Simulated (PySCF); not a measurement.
Someone meant to run HF/6-31G* in PySCF on C$_{2}$H$_{3}$O$_{2}$ (SMILES [CH2-]OC=O), charge -1, singlet, at the geometry of the source list.

Input for PySCF:
```python
from pyscf import gto, scf

mol = gto.M(
    atom='''
C 
O  1 1.214471
O  1 1.345148 2 125.743917
H  1 1.097497 2 125.137538 3 180.000000
C  3 1.442511 1 113.971405 4 180.000000
H  5 1.090471 3 110.286828 1 -60.406052
H  5 1.090471 6 109.295035 3 -121.403554
''',
    basis='6-31g*',
    charge=-1,
    spin=1,
    verbose=3,
)

mf = scf.RHF(mol)
mf.kernel()
```

It wrote (shortened):

```
Traceback (most recent call last):
  File "input.py", line 3, in <module>
  File "site-packages/pyscf/gto/mole.py", line 119, in M
  File "site-packages/pyscf/gto/mole.py", line 2604, in build
  File "site-packages/pyscf/gto/mole.py", line 2392, in nelec
RuntimeError: Electron number 32 and spin 1 are not consistent
Note mol.spin = 2S = Nalpha - Nbeta, not 2S+1
```

What went wrong, and how is it mended?

spin was given the multiplicity 2S+1, but PySCF reads 2S. The run stops with an error: `RuntimeError: Electron number 32 and spin 1 are not consistent`. Mend: spin=0.
```diff
     charge=-1,
-    spin=1,
+    spin=0,
 )
```
The mended run converges to -227.08263 Eh.
